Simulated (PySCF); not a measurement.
Telling isomers of C$_{4}$H$_{5}$F apart by NMR

[PySCF 2.14: coordinates at the PBE0-D3(BJ)/def2-SVP level; shieldings: GIAO PBE0/pcSseg-1; B3LYP/pcJ-1 coupling constants (spin–dipole term left out of most H,H and C,H couplings); one computed conformer; in vacuum; non-relativistic; one averaged value for each set of equivalent atoms]

Scale: ¹H (σref 31.27), ¹³C (σref 184.41) against TMS (reference shieldings calculated alike). Multiplet labels drop J under 1 Hz and among equivalent protons, and merge close values. Unscaled 3J(H,H) run several per cent high. One-bond C–F couplings are unscaled and too large by tens of Hz. Shifts are as computed. Against solution values, carbons near 30 ppm lie about +2 ppm off and those near 130 ppm about +5 ppm. Of 1211 compounds with measured shifts, 218 miss one by over three times the rms of a fit or turn the order of signals round; such compounds aren't used in these exercises.

(1) Tabulate the signals of `F[C@H]1C=CC1`, `C#C[C@H](C)F`, `FC1=CCC1` and their relative energies.

(2) What is the quickest way to tell F[C@H]1C=CC1 from FC1=CCC1?

(3) What is the quickest way to tell F[C@H]1C=CC1 from C#C[C@H](C)F?

(4) What is the quickest way to tell C#C[C@H](C)F from FC1=CCC1?

## Answers

(1) 
```tsv
SMILES	carbon types	δC	δH	E rel. (kcal/mol)
F[C@H]1C=CC1	3×CH 1×CH2	148.4, 148.3, 87.6, 42.5	6.48 (m, 1H), 6.45 (m, 1H), 5.23 (m, 1H), 2.82 (m, 1H), 2.77 (m, 1H)	3.2
C#C[C@H](C)F	1×C 2×CH 1×CH3	85.2, 82.3, 78.8, 24.5	5.08 (dqd, 1H), 2.50 (dd, 1H), 1.49 (dd, 3H)	13.5
FC1=CCC1	1×C 1×CH 2×CH2	159.8, 109.1, 34.8, 20.1	4.84 (d of quint, 1H), 2.73 (m, 2H), 2.04 (m, 2H)	0.0
```

Energies are electronic energies at PBE0/pcSseg-1 on these geometries, without zero-point or thermal terms, each for the one conformer computed, which needn't be the lowest.

(2) Both give the same number of carbon signals, but DEPT or the intensities differ. The first has an alkene CH at 148.4 ppm, the second a fully substituted alkene carbon (C) at 159.8 ppm. In the proton spectra the most deshielded non-exchanging signals are 6.48 (m, 1H) and 4.84 (d of quint, J = 10.0, 1.3 Hz, 1H).

(3) Both give the same number of carbon signals, but DEPT or the intensities differ. The first has an alkene CH at 148.4 ppm, the second an alkyne carbon (C) at 85.2 ppm. In the proton spectra the most deshielded non-exchanging signals are 6.48 (m, 1H) and 5.08 (dqd, J = 55.0, 7.4, 3.3 Hz, 1H).

(4) Both give the same number of carbon signals, but DEPT or the intensities differ. The first has an alkyne carbon (C) at 85.2 ppm, the second a fully substituted alkene carbon (C) at 159.8 ppm.

Wall times with 10 atoms in the input: PBE0/pcSseg-1 NMR shielding (3 runs), 5.3 to 6.4 s each; B3LYP/pcJ-1 indirect spin-spin coupling (3 runs), 12 to 15 s each. They ran on one thread (processor not recorded). This isn't a like-for-like benchmark.
